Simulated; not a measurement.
# RPA@PBE0/def2-TZVPP run of BHF2 (SMILES FBF)

What is the vertical singlet–triplet gap of BHF2 at RPA@PBE0/def2-TZVPP? 

Program for the calculation: unnamed code.

46 further runs of the same task are left out: 46 set aside as unsound or not needed.

**1. The system as given**

The species is BHF2 (4 atoms), meant as a singlet with charge 0. SMILES: `FBF`. The coordinates come from a PBE0-D4/def2-TZVP relaxation.

Bond lengths: F1–B2 1.313 Å, B2–F3 1.313 Å, B2–H4 1.191 Å. Angles: F1–B2–F3 118.1°, F1–B2–H4 121.0°, F3–B2–H4 121.0°.

**2. A single-point energy at RPA@PBE0/def2-TZVPP**

input.yaml

```yaml
basis:
  gaussian:
    orbitals: def2-TZVPP
crystal:
  periodic: [false, false, false]
  atoms:
    - symbol: F
      position_ang: [1.154300, 0.456900, -0.361900]
    - symbol: B
      position_ang: [-0.001900, -0.031000, 0.025200]
    - symbol: F
      position_ang: [-1.095400, 0.528700, -0.438900]
    - symbol: H
      position_ang: [-0.057000, -0.954600, 0.775600]
total_charge: 0
hamiltonian:
  xc: pbe0
correlation:
  method: rpa
  frozen_orbitals: {B: 1, F: 1, H: 0}
accuracy: high
```

Launch:

```bash
$ dft run input.yaml --threads 1 --pin off --max-ram 3480MiB --events-out events.jsonl --progress --plain --runs-dir runs
```

Output:

```text
Warning: RAYON_NUM_THREADS=1 ignored (pool sized by the plan → 1); use --threads N
Functional definition: PBE0
  name "PBE0"
  parameter a = 0.25
  parameter kappa = 0.804
  parameter beta = 0.06672455060314922
  exchange = (1 - a)*pbe_x(kappa = kappa, mu = beta*pi^2/3) + a*exact_x
  correlation = pbe_c(beta = beta)
1729 factors; integrals over basis functions are off by at most 3.4e-9 eV
mean field evaluation 1: about -6124.2019 eV, gradient 3.6e1 eV
mean field evaluation 2: about -6124.1988 eV, gradient 3.6e1 eV
mean field evaluation 4: about -6125.8369 eV, gradient 2.5e0 eV
mean field evaluation 8: about -6125.8496 eV, gradient 1.1e-2 eV
mean field evaluation 16: about -6125.8496 eV, gradient 1.3e-7 eV
mean field -6125.84955281 eV, -225.1208188157 hartree, gradient 1.6e-8 eV, S^2 0.000000; 0 other end points of the search recorded, 0 dependent functions left out
3 core orbitals not correlated: weight in the atoms' cores, before any rotation towards them, 1.000 or more for the frozen orbitals, at most 0.000 for the correlated occupied ones
reference -6104.83096742 eV, -224.3484000498 hartree; 9, 9 occupied and 95, 95 virtual orbitals, 1729 factors
Total energy: -6127.72115115 eV, -225.1895987862 hartree
```

It took 9.3 s on 1 thread of Intel Xeon Platinum 8175M at 2.50GHz (Skylake/Cascade Lake), shared host; peak memory 0.35 GiB.

**3. The triplet**

run.yaml

```yaml
crystal:
  periodic: [false, false, false]
  atoms:
    - symbol: F
      position_ang: [1.154300, 0.456900, -0.361900]
    - symbol: B
      position_ang: [-0.001900, -0.031000, 0.025200]
    - symbol: F
      position_ang: [-1.095400, 0.528700, -0.438900]
    - symbol: H
      position_ang: [-0.057000, -0.954600, 0.775600]
basis:
  gaussian: {orbitals: def2-TZVPP}
magnetization: {spin_polarized: true, initial_magnetization: 2}
hamiltonian: {xc: pbe0}
correlation: {method: rpa, frozen_orbitals: {B: 1, F: 1, H: 0}}
accuracy: high
```

Launch:

```bash
$ dft run run.yaml --threads 1 --pin off --max-ram 3480MiB --events-out events.jsonl --progress --plain --runs-dir runs
```

Output:

```text
Warning: RAYON_NUM_THREADS=1 ignored (pool sized by the plan → 1); use --threads N
[... 7 set-up lines as earlier in the session ...]
1729 factors; integrals over basis functions are off by at most 3.4e-9 eV
mean field evaluation 1: about -6116.9885 eV, gradient 1.8e1 eV
mean field evaluation 2: about -6117.0172 eV, gradient 1.8e1 eV
mean field evaluation 4: about -6118.0378 eV, gradient 5.7e0 eV
mean field evaluation 8: about -6118.1619 eV, gradient 2.4e-1 eV
mean field evaluation 16: about -6118.1623 eV, gradient 5.0e-5 eV
mean field -6118.16232522 eV, -224.8383184124 hartree, gradient 5.2e-8 eV, S^2 2.004166; 0 other end points of the search recorded, 0 dependent functions left out
3 core orbitals not correlated: weight in the atoms' cores, before any rotation towards them, 1.000 or more for the frozen orbitals, at most 0.000 for the correlated occupied ones
reference -6096.35879259 eV, -224.0370533672 hartree; 10, 8 occupied and 94, 96 virtual orbitals, 1729 factors
Total energy: -6119.62521668 eV, -224.8920786819 hartree
```

Run time: 14 s. Hardware: 1 thread of Intel Xeon Platinum 8175M at 2.50GHz (Skylake/Cascade Lake), shared host; peak memory 0.41 GiB.

**4. What came out**

At RPA@PBE0/def2-TZVPP, 3 core orbitals frozen:

| quantity | value |
| --- | --- |
| singlet: total energy | -225.18960 Eh |
| singlet: RPA correlation energy (valence) | -841.2 mEh |
| triplet: total energy | -224.89208 Eh |
| triplet: RPA correlation energy (valence) | -855.0 mEh |
| triplet: ⟨S²⟩ of the reference determinant | 2.004 |
| vertical energy of the triplet above the singlet | 8.096 eV |

What this shows: At this shape the triplet lies 8.10 eV (187 kcal/mol) above the singlet.
